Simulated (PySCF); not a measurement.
# C4H5ClO: the cost of one run

Computed with PySCF 2.14.0. Level: levels as typed in each script, gas phase, geometry from GFN2-xTB.

## (1) Where the work starts

SMILES `C=C(C)C(=O)Cl`, 11 atoms, charge 0, spin multiplicity 1.

Bond lengths: C1–C2 1.331 Å, C1–H7 1.077 Å, C1–H8 1.076 Å, C2–C3 1.499 Å, C2–C4 1.470 Å, C3–H9 1.089 Å, C3–H10 1.086 Å, C3–H11 1.088 Å, C4–O5 1.189 Å, C4–Cl6 1.774 Å. Angles: C2–C1–H7 120.9°, C2–C1–H8 122.2°, H7–C1–H8 116.9°, C1–C2–C3 123.6°, C1–C2–C4 123.4°, C3–C2–C4 113.1°, C2–C3–H9 109.9°, C2–C3–H10 110.9°, C2–C3–H11 109.9°, H9–C3–H10 109.4°, H9–C3–H11 107.3°, H10–C3–H11 109.4°, C2–C4–O5 126.5°, C2–C4–Cl6 114.9°, O5–C4–Cl6 118.6°.

Coordinates:

```xyz
11
C4H5ClO
C    -0.85524   -1.67013    0.00047
C    -0.94373   -0.34224    0.00011
C    -2.24471    0.40139   -0.00049
C     0.22783    0.54637    0.00024
O     0.21436    1.73550    0.00055
Cl    1.79543   -0.28423   -0.00031
H    -1.74043   -2.28310    0.00034
H     0.09065   -2.18212    0.00086
H    -2.30403    1.04350   -0.87757
H    -3.08388   -0.28723   -0.00024
H    -2.30432    1.04458    0.87551
```

## (2) Excited states (B3LYP/6-311+g**)

input.py reads:

```python
import numpy as np
from pyscf import gto, scf, dft, tdscf
from pyscf.scf import atom_ks, atom_hf
from scipy.linalg import block_diag

def solve(mol, dm0=None, hcore=None):
    mf = (dft.UKS if mol.spin else dft.RKS)(mol, xc='b3lyp')
    mf.grids.level = 3
    mf = mf.density_fit(auxbasis='def2-universal-jkfit')
    mf.conv_tol, mf.max_cycle = 1e-8, 80
    if hcore is not None:
        mf.get_hcore = lambda *args: hcore
    mf.kernel(dm0)
    if not mf.converged:
        mf = mf.newton().run(mf.mo_coeff, mf.mo_occ, max_cycle=30)
    assert mf.converged, 'SCF not converged'
    return mf

mol = gto.M(atom='''
C     -0.85524    -1.67013     0.00047
C     -0.94373    -0.34224     0.00011
C     -2.24471     0.40139    -0.00049
C      0.22783     0.54637     0.00024
O      0.21436     1.73550     0.00055
Cl     1.79543    -0.28423    -0.00031
H     -1.74043    -2.28310     0.00034
H      0.09065    -2.18212     0.00086
H     -2.30403     1.04350    -0.87757
H     -3.08388    -0.28723    -0.00024
H     -2.30432     1.04458     0.87551
''', basis='6-311+g**', charge=0, spin=0, verbose=4)
mf = solve(mol)
td = mf.TDA()
td.nstates, td.singlet, td.conv_tol = 4, True, 1e-5
td.kernel()
td.analyze()
x, y = np.array([p[0] for p in td.xy]), np.array([p[1] + 0 * p[0] for p in td.xy])
f, mu = td.oscillator_strength(), td.transition_dipole()
nto = [td.get_nto(state=i + 1, verbose=4) for i in range(len(td.e))]
# spherically averaged free atoms, for the promolecule
atm = atom_ks.get_atm_nrks(mol, xc='b3lyp')
pro = block_diag(*[(atm[a[0]][2] * atm[a[0]][3]) @ atm[a[0]][2].T for a in mol._atom])
np.savez('result.npz', e=td.e, f=f, ok=td.converged, w=[n[0] for n in nto], nto=[n[1] for n in nto], x=x, y=y, c=mf.mo_coeff, occ=mf.mo_occ, eps=mf.mo_energy, pro=pro, mu=mu)
```

Run with:

```console
OMP_NUM_THREADS=1 python input.py
```

**Question.** How long does this run take on 1 thread of Intel Xeon at 2.50GHz (Skylake/Cascade Lake), shared host, and how much memory does it need?

About 6.7 min, with a peak of 0.84 GiB.
